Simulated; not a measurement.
Mulliken charges of `N=CC=S` from ωB97M-V/def2-TZVPP (PBE0-D4/def2-TZVP geometry).

```csv
atom,x (Å),y (Å),z (Å),charge (e)
N1,-1.082,1.051,-0.290,-0.193
C2,0.071,0.695,0.088,-0.029
C3,0.579,-0.697,0.128,-0.039
S4,-0.265,-1.997,-0.307,-0.108
H5,-1.617,0.219,-0.567,0.129
H6,0.771,1.465,0.418,0.115
H7,1.604,-0.805,0.485,0.125
```

Q: By hand: the dipole of these point charges (1 e Å = 4.8032 D).

A: Σ q r = (0.293, 0.116, 0.117) e Å, of length 0.336 e Å = 1.61 D.

Q: How does the dipole of the full density compare? (Estimate.)

A: the program gave: (0.353, -0.081, 0.118) e Å, 1.83 D; the point charges give 0.88 times that, at 33° from its direction.

Point charges leave out the atoms' own dipoles, such as those of lone pairs, and Mulliken's split depends on the basis, so the two needn't agree.

Wall times of runs on this molecule (7 atoms): PBE0-D4/def2-TZVPP single point, 2.5 s; PBE0-D4/def2-TZVP vibrational analysis, 80 s. They ran on 2 threads of Arm Neoverse V1. The hosts were shared, and the program was a development build.
